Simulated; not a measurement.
The lattice constant of one structure, computed in two different cells: B is a doubled cell of the same crystal as A, relaxed on its own.

Cell A: GaPt3 (Cu3Au type, Pm-3m), 4 atoms in the cell; this is a cell from a database of computed structures that this text hasn't matched to a measured one, k-point mesh 12×12×12 on the run's own vectors.
```
CELL_PARAMETERS angstrom
      3.94352     0.00000     0.00000
      0.00000     3.94352     0.00000
      0.00000     0.00000     3.94352
ATOMIC_POSITIONS crystal
  Ga 0.00000 0.00000 0.00000
  Pt 0.00000 0.50000 0.50000
  Pt 0.50000 0.00000 0.50000
  Pt 0.50000 0.50000 0.00000
```

Cell B: GaPt3 (Cu3Au type, Pm-3m), 8 atoms in the cell; this is a cell from a database of computed structures that this text hasn't matched to a measured one, k-point mesh 12×10×10 on the run's own vectors.
```
GaPt3
1.0
    0.00000     0.00000     3.94346
    5.57636     0.00000     0.00000
    0.00000     5.57636     0.00000
Ga Pt
2 6
Direct
  0.50000   0.00000   0.50000
  0.50000   0.50000   0.00000
  0.00000   0.75048   0.25048
  0.00000   0.24952   0.74952
  0.00000   0.74952   0.75048
  0.00000   0.25048   0.24952
  0.50000   0.50000   0.50000
  0.50000   0.00000   0.00000
```

Plane-wave PAW calculations with the program, its default PAW set. Each column's cells are at rest at that level. No structure search was made; lower ones may exist. The meshes named are those of the closing points. Distinct lengths of the conventional cell; for sheets those of the run's cell.

Values (Å):

```
system    PBE  r2SCAN (own geometry)
------  -----  ---------------------
A       3.944                  3.909
B       3.943                  3.909
```

With PBE the first length differs by no more than 0.001 Å between the cells. With r2SCAN (own geometry) it also differs by less than 0.001 Å. Such small differences are numerical and don't tell two structures apart.
